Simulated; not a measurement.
# BClH₄P (charge -1), SMILES P[BH2-]Cl: the energy of protonation at one site

Computed with an electronic-structure code through its Python package.

Notebook, run cell by cell (the value of a cell's last expression is shown):

**Cell 1**
```python
import dft as az
import numpy as np
```

**Cell 2**
```python
molecule = (
    az.Crystal.molecule()
    .atom('P', (1.0903, 0.205, -0.6868))
    .atom('B', (-0.6557, -0.2484, 0.0247))
    .atom('Cl', (-1.9189, 0.9319, -0.6412))
    .atom('H', (1.2626, 1.3505, 0.1902))
    .atom('H', (1.7969, -0.7029, 0.2004))
    .atom('H', (-0.9402, -1.3582, -0.301))
    .atom('H', (-0.635, -0.1779, 1.2138))
)
```

**Cell 3**
```python
calc = (
    molecule.calculation()
    .basis(gaussian='cc-pVDZ')  # atom-centred Gaussian functions
    .functional('hf')
    .charge(-1)  # electrons removed from the neutral system
)
symbols = [site.symbol for site in molecule.cartesian_sites]
start = np.array([site.position_ang for site in molecule.cartesian_sites], dtype=float)
data = calc.relax(force_tolerance=0.01).run().report
end = np.array(data['positions_ang'])
```

**Cell 4**
```python
# start the new hydrogen opposite the existing bonds
away = sum((end[0] - end[j]) / np.linalg.norm(end[0] - end[j]) for j in [1, 3, 4]) + np.array([0.15, 0.1, -0.2])
proton = end[0] + 1.4 * away / np.linalg.norm(away)
acid = az.Crystal.molecule()
for symbol, place in zip(symbols, end):
    acid = acid.atom(symbol, place.tolist())
acid = acid.atom('H', proton.tolist())
protonated = (
    acid.calculation()
    .basis(gaussian='cc-pVDZ')  # the orbital basis, by name
    .functional('hf')
    .relax(force_tolerance=0.01, max_steps=80)  # relax until the tolerances are met
)
after = protonated.run().report
xyz = np.array(after['positions_ang'])
reach = np.linalg.norm(xyz[:-1] - xyz[-1], axis=1)
print(f'base {data["free_energy_ev"]:.5f} eV, protonated {after["free_energy_ev"]:.5f} eV')
print(f'the proton ends {reach.min():.3f} A from {symbols[reach.argmin()]}{reach.argmin()}')
print(f'electronic proton affinity {23.060548 * (data["free_energy_ev"] - after["free_energy_ev"]):.1f} kcal/mol')
```
Output:
```text
base -22512.46368 eV, protonated -22526.99782 eV
the proton ends 1.403 A from P0
electronic proton affinity 335.2 kcal/mol
```

Notes:
- Total energies depend on the basis set; only differences at equal settings carry meaning.
- The proton is put on one chosen atom, which needn't be the most basic site, so the molecule's proton affinity can be higher; the ends are stationary points, not checked by frequencies, and zero-point and thermal terms count only where printed.
- Hartree-Fock leaves correlation out, so bond, atomisation and ionisation energies come out well too low.
- Anions want diffuse functions, which this basis lacks.
- Timing: 23 s on 1 thread of Arm Neoverse V1, with other jobs on the host, peak memory 0.22 GiB.

(A comment or docstring line of the script was reworded after the run, the code is as it ran.)
